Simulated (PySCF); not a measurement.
**triplet NSF3 at 4 levels**

We compute a comparison of 4 runs (UBLYP/def2-SVPD, UM06-2X/def2-SVPD, UM06-L/def2-SVPD, UTPSS/def2-SVPD) of triplet NSF3. Input form: a Python script.

Program for the calculation: PySCF 2.14.0.

1 further run of the same task is left out (set aside as unsound or not needed). Runs told in other sessions of the task aren't counted.

### 1 The molecule

The species is NSF3 (5 atoms), meant as a triplet with charge 0. As SMILES of the parent species, `N#S(F)(F)F`. Geometry: relaxed at GFN2-xTB. That shape belongs to the parent species and isn't relaxed for this state.

Bond lengths: N1–S2 1.414 Å, S2–F3 1.622 Å, S2–F4 1.623 Å, S2–F5 1.622 Å. Angles: N1–S2–F3 123.3°, N1–S2–F4 123.2°, N1–S2–F5 123.3°, F3–S2–F4 92.8°, F3–S2–F5 92.8°, F4–S2–F5 92.8°.

### 2 The energy at UBLYP/def2-SVPD (run 1)

geometry.xyz

```xyz
5

N     -0.358080    -0.004690     1.626160
S     -0.053300    -0.000320     0.245520
F      1.060160    -0.972240    -0.423820
F     -1.148560    -0.328830    -0.906480
F      0.499780     1.306070    -0.541380
```

input.py

```python
from pyscf import gto, dft

mol = gto.M(
    atom='geometry.xyz',
    basis='def2-svpd',
    max_memory=1860,
    verbose=3,
    spin=2,
)

ks = dft.UKS(mol, xc='blyp')
ks.conv_tol = 1e-10
ks.grids.level = 5
ks.kernel()
if not ks.converged:
    ks = ks.newton().run(ks.mo_coeff, ks.mo_occ)

etot = ks.e_tot
print('E = %.10f Eh' % etot)
```

On the command line:

```console
$ OMP_NUM_THREADS=1 python input.py
```

The log of the run:

```text
<dir> SyntaxWarning: invalid escape sequence '\W'
  S = {(paw_set(r)[0], bool(re.search(r"spin_orbit\W+true|paw_fr", str((r.get("files") or {}).get("input") or "")) or re.search("(?i)spin.orbit\W+(value\W+)?(true|yes)|value\W+spin-orbit", json.dumps(r.get("inputs"), default=str)))) for r in records}

WARN: HOMO -0.108274712937682 >= LUMO -0.334736455478134

WARN: HOMO -0.158467967978726 >= LUMO -0.291668410310725

WARN: HOMO -0.166297219131136 >= LUMO -0.295622211201892

WARN: HOMO -0.150893366624274 >= LUMO -0.326558833758955

WARN: HOMO -0.149040523328396 >= LUMO -0.326328771223394

WARN: HOMO -0.149286181094297 >= LUMO -0.324290128969473

WARN: HOMO -0.149147968272195 >= LUMO -0.322596080163236

WARN: HOMO -0.149202226544106 >= LUMO -0.322602997949561

WARN: HOMO -0.149299758631348 >= LUMO -0.322388323112873

WARN: HOMO -0.149261973752806 >= LUMO -0.322414437956282

WARN: HOMO -0.149260537424188 >= LUMO -0.322416329074401

WARN: HOMO -0.149261991972828 >= LUMO -0.322404900446818

WARN: HOMO -0.149260184224528 >= LUMO -0.32239949425898

WARN: HOMO -0.14926459209117 >= LUMO -0.322401604727311

WARN: HOMO -0.149247114806914 >= LUMO -0.322385187552116

WARN: HOMO -0.149262518829087 >= LUMO -0.322401889555046

WARN: HOMO -0.149259993770483 >= LUMO -0.322398134656418

WARN: HOMO -0.149261632856165 >= LUMO -0.322384961727169

WARN: HOMO -0.149259229857228 >= LUMO -0.322397777694091

WARN: HOMO -0.149261772375712 >= LUMO -0.322393771554409

WARN: HOMO -0.149263776702546 >= LUMO -0.322363188501229

WARN: HOMO -0.149266093665815 >= LUMO -0.322371334413083

WARN: HOMO -0.149261956536951 >= LUMO -0.322354490758611

WARN: HOMO -0.149262643879142 >= LUMO -0.322320105624238

WARN: HOMO -0.149255762406584 >= LUMO -0.322364777856339

WARN: HOMO -0.149263293731321 >= LUMO -0.322393217788115

WARN: HOMO -0.149262254705665 >= LUMO -0.322392284196674

WARN: HOMO -0.149262424943762 >= LUMO -0.322388544338096

WARN: HOMO -0.149261748630096 >= LUMO -0.3223947630885

WARN: HOMO -0.149261955773972 >= LUMO -0.322394271830406

WARN: HOMO -0.14926203904544 >= LUMO -0.322394529947224

WARN: HOMO -0.149261983025631 >= LUMO -0.32239434422301

converged SCF energy = -751.760078409021  <S^2> = 2.0026009  2S+1 = 3.0017334
E = -751.7600784090 Eh
```

Wall time 62 s (1 thread of AMD EPYC 7R43 (Zen 3), shared host); peak memory 0.65 GiB.

### 3 The energy at UM06-2X/def2-SVPD (run 2)

run.py

```python
from pyscf import gto, dft

molecule = gto.M(
    atom=[
    ('N', (-0.358080, -0.004690, 1.626160)),
    ('S', (-0.053300, -0.000320, 0.245520)),
    ('F', (1.060160, -0.972240, -0.423820)),
    ('F', (-1.148560, -0.328830, -0.906480)),
    ('F', (0.499780, 1.306070, -0.541380)),
],
    verbose=3,
    basis='def2-svpd',
    max_memory=1860,
    spin=2,
)

ks = dft.UKS(molecule, xc='m06-2x')
ks.conv_tol = 1e-10
ks.grids.level = 5
ks.kernel()
if not ks.converged:
    ks = ks.newton().run(ks.mo_coeff, ks.mo_occ)

energy = ks.e_tot
print('E(%s) = %.9f' % ('M06-2X', energy))
```

On the command line:

```console
$ OMP_NUM_THREADS=1 python run.py
```

The log of the run:

```text
<dir> SyntaxWarning: invalid escape sequence '\W'
  S = {(paw_set(r)[0], bool(re.search(r"spin_orbit\W+true|paw_fr", str((r.get("files") or {}).get("input") or "")) or re.search("(?i)spin.orbit\W+(value\W+)?(true|yes)|value\W+spin-orbit", json.dumps(r.get("inputs"), default=str)))) for r in records}

WARN: HOMO -0.0795857106509179 >= LUMO -0.364209514736907

WARN: HOMO -0.277238208626945 >= LUMO -0.343509601474639

WARN: HOMO -0.254797175865661 >= LUMO -0.266786668323604

WARN: HOMO -0.23377107151935 >= LUMO -0.2546968676909

WARN: HOMO -0.235248107543973 >= LUMO -0.241951387154127

WARN: HOMO -0.238563392541957 >= LUMO -0.24450178192134

WARN: HOMO -0.238745319077158 >= LUMO -0.243673455692947

WARN: HOMO -0.238753776340678 >= LUMO -0.243675225802138

WARN: HOMO -0.23874625325454 >= LUMO -0.243729714328443

WARN: HOMO -0.238740030858425 >= LUMO -0.243717174938647

WARN: HOMO -0.238748900359666 >= LUMO -0.2437310508532

WARN: HOMO -0.238739010155818 >= LUMO -0.243725042042522

WARN: HOMO -0.238742121629975 >= LUMO -0.243724105490922

WARN: HOMO -0.238749400282772 >= LUMO -0.243726809563424

WARN: HOMO -0.238743273287719 >= LUMO -0.243722007581032

WARN: HOMO -0.238744114688278 >= LUMO -0.243726198505273

WARN: HOMO -0.23874451925829 >= LUMO -0.243725824815759

WARN: HOMO -0.238743997944535 >= LUMO -0.243725212595165

WARN: HOMO -0.238744084792346 >= LUMO -0.243726107640257

WARN: HOMO -0.238744321426234 >= LUMO -0.243726260860576

WARN: HOMO -0.238744063854318 >= LUMO -0.243725811358209

WARN: HOMO -0.238744389481594 >= LUMO -0.243726253441606

WARN: HOMO -0.238744678828241 >= LUMO -0.243725989160736

WARN: HOMO -0.238744027541644 >= LUMO -0.243725516753719

WARN: HOMO -0.238744600841846 >= LUMO -0.243720441622033

WARN: HOMO -0.238744604438825 >= LUMO -0.243720263921941

WARN: HOMO -0.238744544301342 >= LUMO -0.243716104039176

WARN: HOMO -0.238745161145169 >= LUMO -0.243553270982729

WARN: HOMO -0.238746611743873 >= LUMO -0.243453793352739

WARN: HOMO -0.238747432646071 >= LUMO -0.243378894752052

WARN: HOMO -0.238746949997106 >= LUMO -0.243540053539212

WARN: HOMO -0.238746742673195 >= LUMO -0.24224590881326

WARN: HOMO -0.238746532944479 >= LUMO -0.242796484585924

WARN: HOMO -0.238745801663589 >= LUMO -0.243184330054752

WARN: HOMO -0.238745467426527 >= LUMO -0.243721248128223

WARN: HOMO -0.23874516981363 >= LUMO -0.243741131604967

WARN: HOMO -0.238744812235513 >= LUMO -0.243698193175185

WARN: HOMO -0.238745277273537 >= LUMO -0.243751094253745

WARN: HOMO -0.238745143271444 >= LUMO -0.24372098292633

WARN: HOMO -0.238745115753415 >= LUMO -0.243739930093093

WARN: HOMO -0.238745173712054 >= LUMO -0.243738350476348

WARN: HOMO -0.238745167132239 >= LUMO -0.24373768023319

WARN: HOMO -0.238745170884405 >= LUMO -0.243737597871171

converged SCF energy = -751.606606810594  <S^2> = 2.0097348  2S+1 = 3.0064829
E(M06-2X) = -751.606606811
```

It took 3 min on 1 thread of AMD EPYC 7R43 (Zen 3), shared host; peak memory 0.69 GiB.

Run 3 isn't shown in full; the table further down has it.

### 4 The energy at UTPSS/def2-SVPD (run 4)

input.py

```python
from pyscf import gto, dft

mol = gto.M(
    atom=[
    ('N', (-0.358080, -0.004690, 1.626160)),
    ('S', (-0.053300, -0.000320, 0.245520)),
    ('F', (1.060160, -0.972240, -0.423820)),
    ('F', (-1.148560, -0.328830, -0.906480)),
    ('F', (0.499780, 1.306070, -0.541380)),
],
    basis='def2-svpd',
    spin=2,
    verbose=3,
    max_memory=1860,
)

mf = dft.UKS(mol, xc='tpss')
mf.conv_tol = 1e-10
mf.grids.level = 5
mf.kernel()
if not mf.converged:
    mf = mf.newton().run(mf.mo_coeff, mf.mo_occ)

e_tot = mf.e_tot
print(f'total energy: {e_tot:.8f} hartree')
```

On the command line:

```console
$ OMP_NUM_THREADS=1 python input.py
```

The log of the run:

```text
<dir> SyntaxWarning: invalid escape sequence '\W'
  S = {(paw_set(r)[0], bool(re.search(r"spin_orbit\W+true|paw_fr", str((r.get("files") or {}).get("input") or "")) or re.search("(?i)spin.orbit\W+(value\W+)?(true|yes)|value\W+spin-orbit", json.dumps(r.get("inputs"), default=str)))) for r in records}

WARN: HOMO -0.110270292824435 >= LUMO -0.344928537519316

WARN: HOMO -0.157063125695175 >= LUMO -0.29868024470957

WARN: HOMO -0.164047990931298 >= LUMO -0.292095236307578

WARN: HOMO -0.149575024541544 >= LUMO -0.321630339312825

WARN: HOMO -0.149420864996335 >= LUMO -0.323074303570026

WARN: HOMO -0.149715479275251 >= LUMO -0.319504854835859

WARN: HOMO -0.148879800363296 >= LUMO -0.317584763792616

WARN: HOMO -0.149277296403895 >= LUMO -0.317506526991064

WARN: HOMO -0.149300568919601 >= LUMO -0.317360131562594

WARN: HOMO -0.149230097607757 >= LUMO -0.317347200492919

WARN: HOMO -0.149239707689386 >= LUMO -0.317358784189921

WARN: HOMO -0.149242064546885 >= LUMO -0.317358368625774

WARN: HOMO -0.149238073604578 >= LUMO -0.317345187088372

WARN: HOMO -0.149242463430674 >= LUMO -0.317348260480812

WARN: HOMO -0.14923825242253 >= LUMO -0.317341215957903

WARN: HOMO -0.149239802306982 >= LUMO -0.317346985113719

WARN: HOMO -0.149239518310137 >= LUMO -0.317346372880123

WARN: HOMO -0.149240421322959 >= LUMO -0.317349277752198

WARN: HOMO -0.149239638529687 >= LUMO -0.31734199146092

WARN: HOMO -0.149237847442806 >= LUMO -0.317339503701973

WARN: HOMO -0.149240432154828 >= LUMO -0.317343320755924

WARN: HOMO -0.149239214645082 >= LUMO -0.317288784044432

WARN: HOMO -0.149241802526376 >= LUMO -0.317287701691714

WARN: HOMO -0.149241078290983 >= LUMO -0.317234260461408

WARN: HOMO -0.149240704034077 >= LUMO -0.317249807852007

WARN: HOMO -0.149240899533277 >= LUMO -0.317288542797047

WARN: HOMO -0.149238255781721 >= LUMO -0.31737415088867

WARN: HOMO -0.149241331650016 >= LUMO -0.317351247729626

WARN: HOMO -0.149240956892538 >= LUMO -0.317335684691978

WARN: HOMO -0.149239651461728 >= LUMO -0.317341003578176

WARN: HOMO -0.149241095350026 >= LUMO -0.317338982270106

WARN: HOMO -0.149240384116121 >= LUMO -0.317332536515702

WARN: HOMO -0.149240676754821 >= LUMO -0.317337697041522

WARN: HOMO -0.149240446180943 >= LUMO -0.317344080797735

WARN: HOMO -0.149240468467053 >= LUMO -0.317339065897852

WARN: HOMO -0.149240532167005 >= LUMO -0.31734002843123

WARN: HOMO -0.149240427199966 >= LUMO -0.317339912678565

converged SCF energy = -751.832170729592  <S^2> = 2.0035045  2S+1 = 3.0023354
total energy: -751.83217073 hartree
```

Run time: 2.5 min. Hardware: 1 thread of AMD EPYC 7R43 (Zen 3), shared host; peak memory 0.69 GiB.

### 5 All runs side by side

```tsv
run	level	energy (Eh)	dipole moment (D)	HOMO energy (eV)	⟨S²⟩	wall time
1	UBLYP/def2-SVPD	-751.760078	0.48	-4.06	2.003	62 s
2	UM06-2X/def2-SVPD	-751.606607	0.99	-6.50	2.010	3 min
3	UM06-L/def2-SVPD	-751.715601	0.60	-4.01	2.006	2.1 min
4	UTPSS/def2-SVPD	-751.832171	0.52	-4.06	2.004	2.5 min
```

### 6 Outcome

| quantity | value |
| --- | --- |
| run 4: total energy | -751.83217 Eh |
| run 4: dipole moment | 0.52 D |
| run 4: HOMO energy (highest over α and β) | -4.06 eV |
| run 4: ⟨S²⟩ | 2.004 |

In words: The dipole moment (its size) runs from 0.48 D (UBLYP/def2-SVPD) to 0.99 D (UM06-2X/def2-SVPD). Totals of different functionals can't be ranked against each other. All runs together took 8.6 min, the longest 3 min.
